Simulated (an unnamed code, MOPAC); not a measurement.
Gas-phase reaction in SMILES: [C-]#[N+]C → [CH3] (CH3) + [C-]#[N+] (the C-N bond breaks)

Wanted: bond dissociation energy (enthalpy at 298 K), in kcal/mol. Set-up: UHF or UKS for open shells; dispersion terms only where a functional's name holds one; spin-orbit terms left out; non-relativistic. Ab initio and DFT rows: single points at B3LYP-D3(BJ) geometries (unnamed code), with unscaled harmonic terms from B3LYP/6-31G* at its own minima. Semi-empirical rows: MOPAC heats of formation at their own minima for 298 K. A UHF reference is markedly spin-contaminated in at least one set, which strains HF and MP2.

| species | coefficient | E at HF/STO-3G (unnamed code), Eh | E at PBE0/def2-TZVPD (unnamed code), Eh | H(298 K) - E, kcal/mol | heat of formation at PM3 (MOPAC), kcal/mol |
|---|---|---|---|---|---|
| [C-]#[N+]C | -1 | -130.23228 | -132.60328 | 31.52 | 54.66 |
| [CH3] (CH3) | +1 | -39.07671 | -39.79919 | 21.26 | 27.95 |
| [C-]#[N+] | +1 | -91.01949 | -92.63392 | 5.16 | 123.32 |

 1 Eh = 627.5095 kcal/mol.

Q: Compute it at each level from the table.

A: 
- HF/STO-3G: the sum of coefficient times E is 0.13608 Eh, or 85.39 kcal/mol; the thermal terms add -5.10. Result: 80.3 kcal/mol.
- PBE0/def2-TZVPD: the sum of coefficient times E is 0.17017 Eh, or 106.78 kcal/mol; the thermal terms add -5.10. Result: 101.7 kcal/mol.
- PM3: the sum of coefficient times heat of formation is 96.61 kcal/mol; it needs no thermal term.
